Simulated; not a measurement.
LiH (rock salt, Fm-3m), the unnamed program at the PBEsol level (PAW), all energies at zero smearing, with the estimated change up to a 700 eV cutoff added, with one set of potentials and settings (totals compare only within such a set). Cell of 2 atoms (1 Li, 1 H): -219.505 eV.

```tsv
element	reference phase	E (eV/atom)
Li	Fm-3m, 1 atoms in the cell	-203.0014
H	Cmce, 4 atoms in the cell	-15.6194
```

Formation energy per atom, worked out: (-219.505 − 1×(-203.0014) − 1×(-15.6194))/2 = -0.442 eV/atom (-43 kJ per mol of atoms), at 0 K, without zero-point energy or fitted corrections.

Measured, for comparison: ΔH_f (eV/atom) -0.47 [room temperature; 298 K; as given in McBride, Gordon, Reno, NASA TM-4513 (1993)] against -0.44. The calculation is for a static lattice.

Symmetry was held in the PBEsol relaxation. The references are the lowest solids computed at this level, not always the standard phases (solids in place of the gases).

Potentials: the later of the program's two PAW sets.
